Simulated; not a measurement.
Born–Oppenheimer molecular dynamics of H3PS (5 atoms, charge 0, multiplicity 1). It starts from a relaxed structure.

Theory: RKS B3LYP-D4/def2-SVP.

```
ensemble        : NVT, Langevin thermostat
time step       : 0.5 fs
steps asked     : 300
set temperature : 500 K
friction        : 0.001 /fs
seed            : 579740
```

Frames 5 fs apart, positions in Å, forces in eV/Å.

Velocities at 25 fs (Å/ps):

```
P 2.74 1.35 4.38
S -3.31 -0.50 -3.02
H 15.87 16.81 3.24
H 12.13 9.24 2.11
H 1.00 1.38 -24.67
```

```xyz
5
Properties=species:S:1:pos:R:3:forces:R:3 time_fs=25 energy_less_start_eV=0.096 T=236
P -0.432 -0.484 0.553 0.16 -0.86 -1.77
S 0.748 0.978 -0.583 -0.16 -0.07 0.40
H 0.396 -1.647 0.163 -0.35 0.65 0.50
H -1.299 -0.818 -0.612 0.33 0.32 0.97
H 0.766 1.882 0.429 0.02 -0.05 -0.10
5
Properties=species:S:1:pos:R:3:forces:R:3 time_fs=30 energy_less_start_eV=0.071 T=276
P -0.416 -0.479 0.571 0.36 0.95 0.19
S 0.730 0.973 -0.597 -0.03 -0.15 -0.02
H 0.450 -1.522 0.240 0.38 -0.70 0.02
H -1.232 -0.753 -0.524 -0.69 -0.32 -0.46
H 0.764 1.925 0.347 -0.01 0.21 0.26
5
Properties=species:S:1:pos:R:3:forces:R:3 time_fs=35 energy_less_start_eV=0.062 T=288
P -0.398 -0.466 0.588 0.26 0.38 -0.23
S 0.712 0.966 -0.611 0.08 0.56 0.35
H 0.555 -1.507 0.333 -0.39 -0.15 -0.05
H -1.299 -0.759 -0.491 0.15 -0.33 0.19
H 0.768 1.986 0.309 -0.10 -0.46 -0.26
5
Properties=species:S:1:pos:R:3:forces:R:3 time_fs=40 energy_less_start_eV=0.070 T=266
P -0.379 -0.449 0.604 0.15 -0.39 -0.33
S 0.696 0.962 -0.623 0.09 -0.20 -0.53
H 0.587 -1.543 0.409 -0.76 0.42 -0.03
H -1.339 -0.851 -0.432 0.63 -0.02 0.47
H 0.758 1.979 0.244 -0.12 0.18 0.42
5
Properties=species:S:1:pos:R:3:forces:R:3 time_fs=45 energy_less_start_eV=0.060 T=277
P -0.358 -0.432 0.617 -0.10 0.91 1.17
S 0.680 0.956 -0.635 0.16 0.17 -0.28
H 0.485 -1.527 0.482 0.68 -0.65 -0.10
H -1.261 -0.958 -0.295 -0.62 -0.17 -0.78
H 0.718 1.985 0.254 -0.12 -0.25 0.00
5
Properties=species:S:1:pos:R:3:forces:R:3 time_fs=50 energy_less_start_eV=0.079 T=270
P -0.339 -0.413 0.635 -0.52 -1.24 0.12
S 0.662 0.954 -0.651 0.19 0.17 -0.23
H 0.492 -1.608 0.546 0.07 0.62 0.04
H -1.261 -1.079 -0.288 0.30 0.65 0.20
H 0.653 1.958 0.268 -0.03 -0.20 -0.13
5
Properties=species:S:1:pos:R:3:forces:R:3 time_fs=55 energy_less_start_eV=0.073 T=273
P -0.322 -0.402 0.654 -0.27 -1.23 0.28
S 0.647 0.952 -0.667 0.18 -0.32 -0.49
H 0.541 -1.589 0.631 -0.10 0.71 -0.06
H -1.222 -1.069 -0.258 0.13 0.35 0.05
H 0.577 1.906 0.262 0.07 0.49 0.22
5
Properties=species:S:1:pos:R:3:forces:R:3 time_fs=60 energy_less_start_eV=0.085 T=250
P -0.306 -0.399 0.675 -0.35 0.80 0.91
S 0.631 0.952 -0.686 0.06 0.56 0.53
H 0.603 -1.456 0.710 0.55 -0.60 -0.22
H -1.177 -0.988 -0.231 -0.47 -0.54 -0.58
H 0.520 1.940 0.266 0.21 -0.21 -0.64
5
Properties=species:S:1:pos:R:3:forces:R:3 time_fs=65 energy_less_start_eV=0.078 T=280
P -0.293 -0.393 0.701 -0.26 -0.46 -0.33
S 0.615 0.957 -0.702 0.11 -0.19 -0.15
H 0.752 -1.414 0.739 -0.60 0.23 -0.29
H -1.193 -1.006 -0.290 0.69 -0.04 0.63
H 0.498 1.977 0.153 0.06 0.46 0.15
5
Properties=species:S:1:pos:R:3:forces:R:3 time_fs=70 energy_less_start_eV=0.019 T=352
P -0.281 -0.390 0.727 0.22 0.19 -0.06
S 0.599 0.961 -0.721 0.00 0.23 0.17
H 0.789 -1.356 0.716 -0.32 0.04 -0.09
H -1.100 -1.051 -0.237 0.09 -0.23 0.08
H 0.474 2.081 0.045 0.00 -0.22 -0.09
5
Properties=species:S:1:pos:R:3:forces:R:3 time_fs=75 energy_less_start_eV=0.060 T=295
P -0.270 -0.389 0.752 -0.11 1.02 0.07
S 0.583 0.967 -0.738 0.00 -0.06 -0.04
H 0.772 -1.309 0.685 0.71 -0.50 0.15
H -0.992 -1.144 -0.183 -0.49 -0.22 -0.36
H 0.454 2.144 -0.074 -0.12 -0.24 0.18
5
Properties=species:S:1:pos:R:3:forces:R:3 time_fs=80 energy_less_start_eV=0.122 T=213
P -0.256 -0.383 0.777 0.39 -0.91 -1.17
S 0.565 0.970 -0.755 0.01 -0.55 -0.21
H 0.867 -1.332 0.695 -0.44 0.59 0.29
H -0.967 -1.273 -0.185 0.25 0.81 0.65
H 0.402 2.160 -0.153 -0.21 0.06 0.43
```

Of the whole run (150 fs, mean temperature of the second half 271 K): The mean temperature of the second half is 46 % below the set value. A run of 0.15 ps of so small a system gives no equilibrium averages.

The run took 2.9 min on 1 thread of Arm Neoverse V2, with other jobs on the host, peak memory 0.086 GiB.
